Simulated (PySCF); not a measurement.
## Exact simulation of a proton spin system

Molecule: `InChI=1S/C6H5NO2/c8-7(9)6-4-2-1-3-5-6/h1-5H`.

Geometry:
```csv
atom,x (Å),y (Å),z (Å)
O1,2.837,-1.022,-0.596
N2,2.310,0.011,-0.246
O3,2.892,1.047,-0.017
C4,0.848,0.005,-0.089
C5,0.212,1.167,0.335
C6,-1.173,1.151,0.479
C7,-1.893,-0.011,0.199
C8,-1.233,-1.166,-0.226
C9,0.151,-1.165,-0.373
H10,0.809,2.055,0.543
H11,-1.693,2.051,0.812
H12,-2.979,-0.018,0.312
H13,-1.800,-2.073,-0.444
H14,0.703,-2.045,-0.701
```

Averaged over atoms made equivalent by symmetry, fast rotation or ring inversion, one computed conformer, no solvent, relativity neglected. Geometry from PBE0-D3(BJ)/def2-SVP; shieldings: GIAO KT3/pcSseg-1; J couplings at B3LYP/pcJ-1 (without the spin–dipole term); PySCF.

Scale: 1H (31.32 ppm) against TMS (reference shieldings calculated alike).

The 5-spin Hamiltonian (Zeeman plus full scalar coupling among like nuclei) was diagonalised exactly; lines are Lorentzian, 1.0 Hz wide, and the maxima above 3 % are listed with the tallest set to 100.

Peak list at 600 MHz for the spins H10/H11/H12/H13/H14:
```json
{"Hz": "4901.2", "ppm": "8.169", "height": "93"}
{"Hz": "4900.6", "ppm": "8.168", "height": "96"}
{"Hz": "4899.4", "ppm": "8.166", "height": "55"}
{"Hz": "4893.6", "ppm": "8.156", "height": "30"}
{"Hz": "4891.8", "ppm": "8.153", "height": "100"}
{"Hz": "4890.7", "ppm": "8.151", "height": "81"}
{"Hz": "4454.9", "ppm": "7.425", "height": "24"}
{"Hz": "4447.9", "ppm": "7.413", "height": "20"}
{"Hz": "4446.6", "ppm": "7.411", "height": "64"}
{"Hz": "4438.3", "ppm": "7.397", "height": "40"}
{"Hz": "4394.7", "ppm": "7.324", "height": "68"}
{"Hz": "4393.1", "ppm": "7.322", "height": "32"}
{"Hz": "4386.5", "ppm": "7.311", "height": "72"}
{"Hz": "4385.9", "ppm": "7.310", "height": "76"}
{"Hz": "4385.0", "ppm": "7.308", "height": "86"}
{"Hz": "4378.6", "ppm": "7.298", "height": "21"}
{"Hz": "4376.8", "ppm": "7.295", "height": "45"}
```

Question: Extract the chemical shifts and coupling constants behind this pattern (give the signs of the calculation).

Answer: 
Shifts (ppm): H10/H14 8.16, H11/H13 7.31, H12 7.41.
Couplings (Hz): H10–H11, H13–H14: 9.3; H10–H12, H12–H14: 0.9; H10–H13, H11–H14: 0.5; H10–H14: 2.1; H11–H12, H12–H13: 8.3; H11–H13: 1.1.
These are the parameters used. A line list fixes at most the relative signs, and those only where coupling is strong; other parameter sets or atom labellings may fit too, and couplings well below the line width leave little trace. Those between chemically equivalent but magnetically inequivalent protons (AA′, BB′) do shape the pattern.

Unscaled 3J(H,H) at this level run about 10 % above measured values.

Wall times with 14 atoms in the input: KT3/pcSseg-1 NMR shielding, 33 s; B3LYP/pcJ-1 indirect spin-spin coupling, 42 s. They ran on one thread of Arm Neoverse V1. The times give a sense of scale, and aren't a controlled comparison. The hosts were shared with other jobs.
